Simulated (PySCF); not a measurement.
Gas-phase reaction: 4 CH₃SH + C₄H₈ (1-butene) → 4 (CH₃)₂S

Computed with PySCF and rigid-rotor harmonic-oscillator thermochemistry at 1 bar. S°(298 K) at PBE0/def2-TZVP differs from the NASA 1993 table for C₄H₈ (1-butene) (-15 J/mol/K); whether the harmonic model or the table's entry is off was not settled. † marks an energy on the PBE0/def2-TZVP geometry and frequencies; other levels use their own. MP2 freezes the core. 6-31G* has spherical d functions here. All species are closed-shell singlets. B3LYP is the form with VWN-RPA correlation. MP2 isn't extrapolated to the basis-set limit; its ΔH°(298 K) is -40.1 kJ in def2-SVP and -71.4 kJ in def2-TZVPP. The harmonic model lacks anharmonicity and excited electronic states, which grow with temperature; levels with a mode under 35 cm⁻¹ are left out. Internal rotation in CH₃SH, C₄H₈ (1-butene), (CH₃)₂S is treated as a harmonic vibration of one conformer, which makes the entropy rough.

| level | ΔE electronic, kJ | ΔH°(298 K), kJ | ΔS°(298 K), J/K | ΔG°(1800 K), kJ |
|---|---|---|---|---|
| B3LYP/def2-TZVP† | -71 | -49 | -173 | 252 |
| HF/6-31G* | -91 | -65 | -176 | 243 |
| M06-2X/def2-TZVP† | -98 | -75 | -173 | 225 |
| MP2/def2-TZVPP† | -94 | -71 | -173 | 229 |
| PBE/def2-SVP | -82 | -61 | -171 | 234 |
| PBE0/def2-SVP† | -83 | -60 | -173 | 240 |
| PBE0/def2-TZVP | -100 | -77 | -173 | 223 |
| r2SCAN/def2-TZVP† | -99 | -76 | -173 | 224 |
| LDA/def2-TZVP† | -121 | -98 | -173 | 202 |
| ωB97X-V/def2-TZVP† | -100 | -77 | -173 | 223 |
ΔH° is lowest at LDA/def2-TZVP† and highest at B3LYP/def2-TZVP†. No reference value is set beside these.
